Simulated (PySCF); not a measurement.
**A series of derivatives of butadiyne**

Parent skeleton `[CH:1]#[C:2][C:3]#[CH:4]`; one hydrogen on atom 1 is replaced by X. Hydrogens on one atom are averaged.

- NMR shieldings at PBE0/pcSseg-1/GIAO
- GFN2-xTB structure
- program: PySCF
- relativity neglected, a single conformation, gas phase

Scale: TMS for $^{13}$C, $^{1}$H (reference shieldings calculated alike).

Parent (X = H): C1 70.3, C2 74.2, C3 74.2, C4 70.3, H(C4) 1.03 ppm. Effects are Δδ = δ(X) − δ(H), positive for deshielding.

(1) Give Δδ (ppm) for X = CONH2, COCH3, CH2SiH3.

(2) Which position responds most, and to which substituents?

Results:

(1) 
| X | SMILES | C1 | C2 | C3 | C4 | H(C4) |
| --- | --- | --- | --- | --- | --- | --- |
| CONH2 | C#CC#CC(N)=O | +0.4 | +3.4 | -1.2 | +9.8 | +0.65 |
| COCH3 | C#CC#CC(C)=O | +2.7 | +9.4 | -1.6 | +15.6 | +1.04 |
| CH2SiH3 | C#CC#CC[SiH3] | +9.2 | -1.7 | +0.3 | +0.2 | +0.10 |

(2) C4: from +0.2 ppm with CH2SiH3 to +15.6 ppm with COCH3.

Cost: 4 timed runs behind this (PBE0/pcSseg-1 NMR shielding; inputs of 6 to 12 atoms) took 3.2 to 37 s of wall time each, on one thread of various Arm Neoverse and Intel Xeon processors (where recorded). Some hosts were shared with other jobs.
